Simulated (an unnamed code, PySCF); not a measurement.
Highest harmonic wavenumber: B3LYP/6-311+G** against CCSD(T) for 6 species with C–H bonds (cm⁻¹; each level at its own relaxed geometries; PySCF for B3LYP/6-311+G**; the unnamed code for the rest; where no basis is named, def2-TZVP; correlated levels with the program's default frozen cores; DFT functionals carry a dispersion term only where D3 is named; B3LYP without a tag has the VWN-RPA local term).

| species | quantity | B3LYP/6-311+G** |
|---|---|---|
| acetylene, singlet | highest mode | 3522 |
| [CH2F]+, singlet | highest mode | 3198 |
| [CH3]+, singlet | highest mode | 3215 |
| C3H2 (propadienylidene, H2C=C=C), singlet | highest mode | 3172 |
| hydrogen cyanide, singlet | highest mode | 3453 |
| C2H4, singlet | highest mode | 3222 |

Question: Predict the sign and size of the difference between B3LYP/6-311+G** and CCSD(T) for these rows.

Answer: Over these rows B3LYP/6-311+G** lies above CCSD(T) in 2 and below it in 4. Mean signed difference -6.3 cm⁻¹ (median -18.5), mean absolute 23.1 cm⁻¹. Range: -26 ([CH2F]+, singlet) to +28 (acetylene, singlet); nearest: C2H4, singlet. Mean absolute difference of the other levels: B3LYP/6-31G* 29.0. Closest to frozen-core CCSD(T)/def2-TZVP on these rows: B3LYP/6-311+G** (levels within 20 % of the best count alike).

```json
[
 {"species": "[CH2F]+, singlet", "quantity": "highest mode", "B3LYP/6-311+G**": "3198", "B3LYP/6-31G*": "3258", "CCSD(T)": "3224", "B3LYP/6-311+G** − CCSD(T)": "-26"},
 {"species": "C3H2, singlet", "quantity": "highest mode", "B3LYP/6-311+G**": "3172", "B3LYP/6-31G*": "3193", "CCSD(T)": "3197", "B3LYP/6-311+G** − CCSD(T)": "-25"},
 {"species": "[CH3]+, singlet", "quantity": "highest mode", "B3LYP/6-311+G**": "3215", "B3LYP/6-31G*": "3265", "CCSD(T)": "3235", "B3LYP/6-311+G** − CCSD(T)": "-20"},
 {"species": "C2H4, singlet", "quantity": "highest mode", "B3LYP/6-311+G**": "3222", "B3LYP/6-31G*": "3247", "CCSD(T)": "3238", "B3LYP/6-311+G** − CCSD(T)": "-17"},
 {"species": "hydrogen cyanide, singlet", "quantity": "highest mode", "B3LYP/6-311+G**": "3453", "B3LYP/6-31G*": "3482", "CCSD(T)": "3430", "B3LYP/6-311+G** − CCSD(T)": "+23"},
 {"species": "acetylene, singlet", "quantity": "highest mode", "B3LYP/6-311+G**": "3522", "B3LYP/6-31G*": "3541", "CCSD(T)": "3495", "B3LYP/6-311+G** − CCSD(T)": "+28"}
]
```

Modes are matched by rank, not by symmetry. CCSD(T) is a level with limits of its own, so these are differences from it and not errors. How the rows were picked: each rests on the lowest structure that CCSD(T) found for a species, here main-group singlets alone with hydrogen on one element at most, and only if it has the bonds drawn (isomer and cluster sets apart). 7 such values of this class stand on points that pass the checks (modes over 15 cm⁻¹, clear bonding, no singlet with degenerate open orbitals and, where defined, T1 under 0.022 for singlets or 0.03 for open shells and <S²> within 0.1 of the pure value); d metals and atoms beyond krypton are not taken. For 6 of them B3LYP/6-311+G** reaches like points (same bonds, angles within 12°, torsions within 30°, angle sums at three-coordinate atoms within 8°) that pass too; the other 1 are left out, so the spread may be understated. All of them are shown. Differences are taken before rounding.

C3H2, singlet: This is the open-chain carbene H2C=C=C, not the more stable ring isomer cyclopropenylidene. The log notes that the restricted HF determinant, a minimum among restricted ones, is lowered by spin polarisation, as is common in HF with low-lying triplets, stretched bonds or diradicals.
